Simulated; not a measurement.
Several starts with the same atoms were relaxed. C(O)H2. Multiplicity 1 throughout.

Method: Hartree-Fock/def2-TZVP, restricted.

```json
[
 {"": "A", "start": "T-shaped, trans H/H", "first stationary point": "minimum", "final structure": "same bonds, trigonal planar", "point group": "C2v", "ΔE (kcal/mol)": "0.0"},
 {"": "B", "start": "T-shaped, trans H/O", "first stationary point": "minimum", "final structure": "same bonds, trigonal planar", "point group": "C2v", "ΔE (kcal/mol)": "0.0"},
 {"": "C", "start": "pyramidal, angles summing to 284°", "first stationary point": "minimum", "final structure": "same bonds, trigonal planar", "point group": "C2v", "ΔE (kcal/mol)": "0.0"},
 {"": "D", "start": "trigonal planar", "first stationary point": "minimum", "final structure": "same bonds, trigonal planar", "point group": "C2v", "ΔE (kcal/mol)": "0.0"}
]
```

ΔE is the electronic energy of the final structure above the lowest one found. Bonds are judged by distance (1.2 times the sum of covalent radii, 1.32 for bridging hydrogen, 1.5 where pieces are held stiffly; atoms across a flat four-ring of two O, N, S or halogen bridges, and doubly bridged s-block atoms, are not joined). An optimiser finds the nearest stationary point, so a lower structure may exist.
